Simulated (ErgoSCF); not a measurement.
# CH3 (methyl radical) at UPBE0/cc-pVDZ

Aim: the energy change on altering one bond length of CH3 (methyl radical) at UPBE0/cc-pVDZ, from 2 runs. 

The calculation is run with ErgoSCF 3.8.

3 further runs of the same task are left out: 2 that didn't finish, 1 set aside as unsound or not needed.

## 1. The molecule

The species is CH3 (4 atoms), meant as a doublet with charge 0. SMILES: `[CH3]`. The shape is that of a PBE0-D4/def2-TZVP optimisation.

Bond lengths: C1–H2 1.080 Å, C1–H3 1.080 Å, C1–H4 1.080 Å. Angles: H2–C1–H3 120.0°, H2–C1–H4 120.0°, H3–C1–H4 120.0°.

## 2. The energy at UPBE0/cc-pVDZ

input.xyz reads:

```xyz
4
CH3
C      0.000000     0.000000     0.000000
H      0.091200     0.901900     0.587200
H     -0.883200    -0.167600    -0.598700
H      0.792000    -0.734300     0.011400
```

Launch:

```
ergo -m input.xyz -e 'set_nthreads(1)' -e 'scf.output_mulliken_pop = 1' -e 'XC.type = "GC2"' -e 'scf.use_diagonalization = 1' -e 'scf.max_number_of_iterations = 80' -e 'tmpdir = "."' -e 'spin_polarization = 1' -e 'basis = "cc-pVDZ"' -e 'run "PBE0"'
```

What it wrote:

```text
[...]
INDF Weighted mixed functional:
[...]
INSC Energy   1 =        -12.39884974124
[...]
INDE E_LUMO =         -0.04099753220
[...]
INSC Energy  11 =        -39.78288948882  ( diff     -0.000000000006970 )
[...]
RESC CONVERGED after  11 iterations.
RESC FINAL ENERGY:        -39.78288948882
RESC FINAL <S2> =          0.75441250555
[...]
INSC SCF: dipole_moment_x [atomic units] =       0.00000444
INSC SCF: dipole_moment_y [atomic units] =       0.00001244
INSC SCF: dipole_moment_z [atomic units] =      -0.00001864
[...]
```

Wall time 2.2 s (1 thread of Arm Neoverse V1, shared host); peak memory 0.26 GiB.

## 3. The distorted shape

input.xyz reads:

```xyz
4

C      0.441583     0.083797     0.299339
H      0.532783     0.985697     0.886539
H     -0.883200    -0.167600    -0.598700
H      1.233583    -0.650503     0.310739
```

Launch:

```
ergo -m input.xyz -e 'set_nthreads(1)' -e 'scf.max_number_of_iterations = 80' -e 'spin_polarization = 1' -e 'charge = 0' -e 'basis = "cc-pVDZ"' -e 'scf.use_diagonalization = 1' -e 'tmpdir = "."' -e 'XC.type = "GC2"' -e 'scf.output_mulliken_pop = 1' -e 'run "PBE0"'
```

What it wrote:

```text
[...]
INDF Weighted mixed functional:
[...]
INSC Energy   1 =        -12.02577414934
[...]
INDE E_LUMO =         -0.04132261443
[...]
INSC Energy  18 =        -39.70309642245  ( diff     -0.000000000008342 )
[...]
RESC CONVERGED after  18 iterations.
RESC FINAL ENERGY:        -39.70309642245
RESC FINAL <S2> =          0.76653463558
[...]
INSC SCF: dipole_moment_x [atomic units] =       0.09175724
INSC SCF: dipole_moment_y [atomic units] =       0.01742163
INSC SCF: dipole_moment_z [atomic units] =       0.06217139
[...]
```

Wall time 3.6 s (1 thread of Arm Neoverse V1, shared host); peak memory 0.26 GiB.

## 4. Results

At UPBE0/cc-pVDZ:

```
                                                         quantity         value
                                        first shape: total energy  -39.78289 Eh
                                       first shape: dipole moment        0.00 D
                                                first shape: ⟨S²⟩         0.754
                                    distorted shape: total energy  -39.70310 Eh
                                   distorted shape: dipole moment        0.29 D
                                            distorted shape: ⟨S²⟩         0.767
energy change with the C1–H3 bond stretched from 1.080 to 1.620 Å      2.171 eV
```

In words: With the C1–H3 bond stretched from 1.080 to 1.620 Å the energy rises by 2.17 eV (209 kJ/mol). The first shape isn't relaxed at this level, so the change isn't measured from a minimum. Mulliken charges (first shape) run from -0.20 on C1 to +0.07 on H2; they depend strongly on the basis. Mulliken charges (distorted shape) run from -0.25 on C1 to +0.09 on H2; they depend strongly on the basis.
